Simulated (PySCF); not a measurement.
Constitutional and geometric isomers with formula C5H8. Isolated molecules, 0 K electronic values unless said otherwise. One relaxed conformer stands for each flexible species; it need not be the lowest. Strings in code marks are SMILES.

A: `CC1(C)C=C1`
B: `C1=CC1CC` (C–C–C–C torsion 147°)
C: `C=C/C=C/C` (C–C–C–C torsion 180°)
D: `C(=C)CC=C` (C–C–C–C torsion 117°, C–C–C–C torsion 117°)
E: `C[C@H]1CC1=C`
F: `C(=C/C)/C=C` (C–C–C–C torsion 180°)

**Question.** Order them by LUMO (lowest first) at the level PBE-D3(BJ)/def2-TZVP // B3LYP-D3(BJ)/def2-TZVP (PySCF 2.14.0).

**Answer.** F (-1.61 eV), C (-1.55 eV), D (-1.17 eV), B (-0.97 eV), A (-0.92 eV), E (-0.84 eV)
